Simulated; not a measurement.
The input, for the program:

```yaml
crystal:
  periodic: [false, false, false]
  atoms:
    - {symbol: Br, position_ang: [0.000000, 0.000000, -1.769333]}
    - {symbol: H, position_ang: [0.000000, 0.000000, 0.119667]}
    - {symbol: Br, position_ang: [0.000000, 0.000000, 1.649667]}
basis:
  gaussian: {orbitals: cc-pVDZ}
magnetization: {spin_polarized: true, initial_magnetization: 1}
correlation: {method: ccsd_t, electrons: valence}
scf: {lower_state_search: light}
```

```sh
$ dft run in.yaml --threads 1 --pin off --events-out ev --progress --plain --max-ram 2393MiB
```

Log:

```
676 factors; integrals over basis functions are off by at most 1.3e-3 eV
mean field evaluation 1: about -140010.2127 eV, gradient 8.3e0 eV
mean field evaluation 2: about -140010.2283 eV, gradient 8.3e0 eV
mean field evaluation 4: about -140011.0664 eV, gradient 1.5e0 eV
mean field evaluation 8: about -140011.1160 eV, gradient 1.6e-1 eV
mean field evaluation 16: about -140010.9197 eV, gradient 3.4e0 eV
mean field evaluation 32: about -140011.0598 eV, gradient 2.4e-6 eV
mean field evaluation 64: about -140011.1118 eV, gradient 8.5e-2 eV
mean field evaluation 96: about -140009.5196 eV, gradient 7.5e-2 eV
mean field evaluation 128: about -140011.0590 eV, gradient 1.6e-1 eV
mean field evaluation 160: about -140009.0974 eV, gradient 1.9e-2 eV
mean field -140011.11657086 eV, -5145.3136310357 hartree, gradient 1.8e-6 eV, S^2 0.780269; 11 other end points of the search recorded, 0 dependent functions left out
determinant -140011.11657086 eV, -5145.3136310357 hartree, with singles and doubles -140018.74585709 eV, -5145.5940021335 hartree
determinant -140011.05976907 eV, -5145.3115436085 hartree, with singles and doubles -140018.61579523 eV, -5145.5892224482 hartree
determinant -140009.51962668 eV, -5145.2549444195 hartree, with singles and doubles -140017.62833544 eV, -5145.5529339703 hartree
determinant -140009.09739328 eV, -5145.2394276284 hartree, with singles and doubles -140017.28233602 eV, -5145.5402187261 hartree
determinant -140011.11657086 eV, -5145.3136310357 hartree, with singles and doubles -140018.74590253 eV, -5145.5940038031 hartree
determinant -140011.05976907 eV, -5145.3115436085 hartree, with singles and doubles -140018.61645655 eV, -5145.5892467512 hartree
18 core orbitals not correlated: weight in the atoms' cores, before any rotation towards them, 1.000 or more for the frozen orbitals, at most 0.000 for the correlated occupied ones
reference -140011.11657086 eV, -5145.3136310357 hartree; 18, 17 occupied and 23, 24 virtual orbitals, 676 factors
second order -6.91084683 eV of doubles, -0.00000000 eV of singles
cycle   1  -7.62933486 eV  change   -3.2e-6 eV  update   3.6e-6
perturbative correction -0.13143372 eV, -0.0048301000 hartree
Total energy: -140018.87733943 eV, -5145.5988340204 hartree
```

Ran on 1 thread of Arm Neoverse V1, shared host: 28 s wall, 0.21 GiB peak host memory.
